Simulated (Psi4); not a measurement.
**C3H4O2 (SMILES CC(=O)C=O): HSE06/6-31G(d) (spherical functions)**

Aim: the vertical singlet–triplet gap of C3H4O2 at HSE06/6-31G* (spherical functions), from 2 runs. 

The results are computed with Psi4 1.11.

## Step 1: The structure to begin with

C3H4O2 has 9 atoms, charge 0, and is taken as a singlet. SMILES: `CC(=O)C=O`. Geometry: relaxed at PBE0-D4/def2-TZVP. This is one conformer, not always the lowest.

Bond lengths: C1–C2 1.491 Å, C2–O3 1.205 Å, C2–C4 1.530 Å, C4–O5 1.197 Å, C1–H6 1.093 Å, C1–H7 1.088 Å, C1–H8 1.093 Å, C4–H9 1.109 Å. Some angles: C1–C2–O3 125.3°, C1–C2–C4 117.2°, O3–C2–C4 117.5°, C2–C4–O5 123.3°, C2–C1–H6 109.8°, C2–C1–H7 110.1°, C2–C1–H8 109.7°, C2–C4–H9 113.2°, O5–C4–H9 123.5°, H6–C1–H7 110.6°.

## Step 2: A single-point energy at HSE06/6-31G(d) (spherical functions)

File c3h4o2.json:

```json
{
  "schema_name": "qcschema_input",
  "schema_version": 1,
  "molecule": {
    "schema_name": "qcschema_molecule",
    "schema_version": 2,
    "symbols": ["C", "C", "O", "C", "O", "H", "H", "H", "H"],
    "geometry": [-0.05090922, -1.83244853, -1.22561967, 0.88607368, -0.07264107, 0.76652961, 2.66045092, -0.46234039, 2.1383196, -0.52358642, 2.43039567, 1.08785864, -2.31224999, 3.01889418, -0.16684392, -2.03782396, -2.28208996, -0.8838627, 1.08593112, -3.54482385, -1.24786175, 0.01428633, -0.89650497, -3.06640189, 0.27780864, 3.64157783, 2.5978632],
    "molecular_charge": 0,
    "molecular_multiplicity": 1,
    "fix_symmetry": "c1"
  },
  "driver": "energy",
  "model": {
    "method": "hse06",
    "basis": "6-31G*"
  },
  "keywords": {
    "reference": "rks",
    "puream": true,
    "e_convergence": 1e-09,
    "d_convergence": 1e-08,
    "scf_type": "pk",
    "dft_radial_points": 99,
    "dft_spherical_points": 590,
    "scf_properties": ["MULLIKEN_CHARGES", "WIBERG_LOWDIN_INDICES", "QUADRUPOLE"]
  }
}
```

Run with:

```sh
$ psi4 --qcschema c3h4o2.json -n 1 --memory 2200MB
```

stdout:

```text
[...]
  Running in c1 symmetry.
[...]
  Nuclear repulsion =  160.594026071262249
[...]
  Multiplicity = 1
[...]
  Nalpha       = 19
  Nbeta        = 19
[...]
    Number of basis functions: 78
[...]
   @RKS iter   1:  -266.63752805050012   -3.76692e-01   9.23495e-03 DIIS/ADIIS
[...]
   @RKS iter  12:  -266.86675872927788    9.20863e-12   2.52389e-09 DIIS
[...]
    Orbital Energies [Eh]
    ---------------------
    Doubly Occupied:
       1A    -19.240788     2A    -19.228987     3A    -10.323761
       4A    -10.320806     5A    -10.225278     6A     -1.098586
       7A     -1.081301     8A     -0.776478     9A     -0.679994
      10A     -0.554394    11A     -0.496607    12A     -0.478669
      13A     -0.467755    14A     -0.438116    15A     -0.409476
      16A     -0.409292    17A     -0.374132    18A     -0.317906
      19A     -0.249854
[...]
  @RKS Final Energy:  -266.86675872927788
   => Energetics <=
    Nuclear Repulsion Energy =            160.5940260712622489
    One-Electron Energy =                -681.2052321739935223
    Two-Electron Energy =                 280.6256267916202773
    DFT Exchange-Correlation Energy =     -26.8811794181667949
    Empirical Dispersion Energy =           0.0000000000000000
    VV10 Nonlocal Energy =                  0.0000000000000000
    Total Energy =                       -266.8667587292778762
[...]
 Multipole Moments:
 ------------------------------------------------------------------------------------
     Multipole            Electronic (a.u.)      Nuclear  (a.u.)        Total (a.u.)
 ------------------------------------------------------------------------------------
 L = 1.  Multiply by 2.5417464519 to convert [e a0] to [Debye]
 Dipole X            :          0.4564264           -0.5651888           -0.1087624
 Dipole Y            :          2.4887889           -2.7402459           -0.2514570
 Dipole Z            :          2.0271587           -2.2920277           -0.2648690
 Magnitude           :                                                    0.3810715
 L = 2.  Multiply by 1.3450342976 to convert [e a0^2] to [Debye ang]
 Quadrupole XX       :       -135.4599040          110.7648611          -24.6950430
 Quadrupole XY       :         76.3093279          -73.4624008            2.8469272
[...]
  Mulliken Charges: (a.u.)
   Center  Symbol    Alpha    Beta     Spin     Total
       1     C     3.30679  3.30679  0.00000 -0.61358
       2     C     2.81626  2.81626  0.00000  0.36749
       3     O     4.19072  4.19072  0.00000 -0.38145
       4     C     2.92208  2.92208  0.00000  0.15584
       5     O     4.16909  4.16909  0.00000 -0.33819
       6     H     0.39148  0.39148  0.00000  0.21704
       7     H     0.39299  0.39299  0.00000  0.21402
       8     H     0.39145  0.39145  0.00000  0.21711
       9     H     0.41914  0.41914  0.00000  0.16172
   Total alpha = 19.00000, Total beta = 19.00000, Total charge = -0.00000
[...]
```

The result, in JSON:

```text
{
 "driver": "energy",
 "model": {
  "method": "hse06",
  "basis": "6-31G*"
 },
 "success": true,
 "return_result": -266.8667587292779,
 "properties": {
  "calcinfo_nbasis": 78,
  "calcinfo_nmo": 78,
  "calcinfo_nalpha": 19,
  "calcinfo_nbeta": 19,
  "calcinfo_natom": 9,
  "nuclear_repulsion_energy": 160.59402607126225,
  "return_energy": -266.8667587292779,
  "scf_one_electron_energy": -681.2052321739935,
  "scf_two_electron_energy": 280.6256267916203,
  "scf_xc_energy": -26.881179418166795,
  "scf_dipole_moment": [-0.108762367334304, -0.2514569822832593, -0.2648690153473754],
  "scf_total_energy": -266.8667587292779,
  "scf_iterations": 12
 }
}
```

Wall time 28 s (1 thread of Intel Xeon 6975P-C (Granite Rapids), shared host); peak memory 1.3 GiB.

## Step 3: The triplet: energy and gradient at UHSE06/6-31G(d) (spherical functions)

File c3h4o2.xyz:

```xyz
9
C3H4O2
C     -0.026940    -0.969690    -0.648570
C      0.468890    -0.038440     0.405630
O      1.407850    -0.244660     1.131550
C     -0.277070     1.286110     0.575670
O     -1.223590     1.597530    -0.088290
H     -1.078370    -1.207630    -0.467720
H      0.574650    -1.875840    -0.660340
H      0.007560    -0.474410    -1.622670
H      0.147010     1.927040     1.374730
```

File c3h4o2.py:

```python
import psi4

psi4.set_memory(2200000000)
psi4.set_num_threads(1)
psi4.core.set_output_file('output.dat', False)

with open('c3h4o2.xyz') as f:
    atoms = ''.join(f.readlines()[2:])
mol = psi4.geometry('0 3\n' + atoms + 'symmetry c1\nno_reorient\nno_com')

psi4.set_options({
    'reference': 'uks',
    'puream': True,
    'e_convergence': 1e-09,
    'd_convergence': 1e-08,
    'scf_type': 'pk',
    'dft_radial_points': 99,
    'dft_spherical_points': 590,
    'maxiter': 100,
})

e, wfn = psi4.gradient('hse06/6-31G*', return_wfn=True)
psi4.oeprop(wfn, 'MULLIKEN_CHARGES', 'MAYER_INDICES', 'QUADRUPOLE')
print('gradient / Eh bohr^-1')
print(e.np.round(6))
print(f'energy = {wfn.energy():.10f} Eh')
```

Run with:

```sh
$ python c3h4o2.py
```

output.dat, shortened:

```text
[...]
  Running in c1 symmetry.
[...]
  Nuclear repulsion =  160.594026032658036
[...]
  Multiplicity = 3
[...]
  Nalpha       = 20
  Nbeta        = 18
[...]
    Number of basis functions: 78
[...]
   @UKS iter   1:  -266.59004835987258   -3.29212e-01   8.24958e-03 DIIS/ADIIS
[...]
   @UKS iter  17:  -266.78711333414128    9.15179e-12   7.92723e-09 DIIS
[...]
   @S^2 Observed:                2.010671686E+00
[...]
  @UKS Final Energy:  -266.78711333414128
   => Energetics <=
    Nuclear Repulsion Energy =            160.5940260326580358
    One-Electron Energy =                -681.0588941105473850
    Two-Electron Energy =                 280.5476876804346489
    DFT Exchange-Correlation Energy =     -26.8699329366865420
    Empirical Dispersion Energy =           0.0000000000000000
    VV10 Nonlocal Energy =                  0.0000000000000000
    Total Energy =                       -266.7871133341412815
  UHF NO Occupations:
  HONO-2 :   18  A 1.9978613
  HONO-1 :   19  A 1.0000000
[...]
  -Total Gradient:
     Atom            X                  Y                   Z
    ------   -----------------  -----------------  -----------------
       1        0.007904925735    -0.000962211528     0.007090125897
       2        0.031338717654    -0.030026202033     0.009082565987
       3       -0.034898336232     0.012899753261    -0.023545800442
       4       -0.051963538453     0.022519417946    -0.032986098375
       5        0.047315585707    -0.012503737361     0.035178145436
       6        0.001249412540     0.001575704342    -0.001618282422
       7       -0.000957611140     0.001308463044    -0.000161025484
       8       -0.001798475457    -0.000385228858     0.001736471177
       9        0.001810379193     0.005570559016     0.005222629289
[...]
 Multipole Moments:
 ------------------------------------------------------------------------------------
[...]
```

The script printed:

```text
gradient / Eh bohr^-1
[[ 0.007905 -0.000962  0.00709 ]
 [ 0.031339 -0.030026  0.009083]
 [-0.034898  0.0129   -0.023546]
 [-0.051964  0.022519 -0.032986]
 [ 0.047316 -0.012504  0.035178]
 [ 0.001249  0.001576 -0.001618]
 [-0.000958  0.001308 -0.000161]
 [-0.001798 -0.000385  0.001736]
 [ 0.00181   0.005571  0.005223]]
energy = -266.7871133341 Eh
```

Run time: 54 s. Hardware: 1 thread of Intel Xeon 6975P-C (Granite Rapids), shared host; peak memory 1.3 GiB.

## Step 4: Summary of results

Level: HSE06/6-31G* (spherical functions).

| quantity | value |
| --- | --- |
| singlet: total energy | -266.86676 Eh |
| singlet: dipole moment | 0.97 D |
| singlet: HOMO energy | -6.80 eV |
| singlet: LUMO energy | -2.80 eV |
| singlet: HOMO–LUMO gap | 4.00 eV |
| triplet: total energy | -266.78711 Eh |
| triplet: dipole moment | 0.96 D |
| triplet: HOMO energy (highest over α and β) | -4.61 eV |
| triplet: ⟨S²⟩ | 2.011 |
| triplet: largest force on an atom | 3.370 eV/Å |
| vertical energy of the triplet above the singlet | 2.167 eV |

What this shows: At this shape the triplet lies 2.17 eV (50 kcal/mol) above the singlet. Mulliken charges (singlet) run from -0.61 on C1 to +0.37 on C2; they depend strongly on the basis.
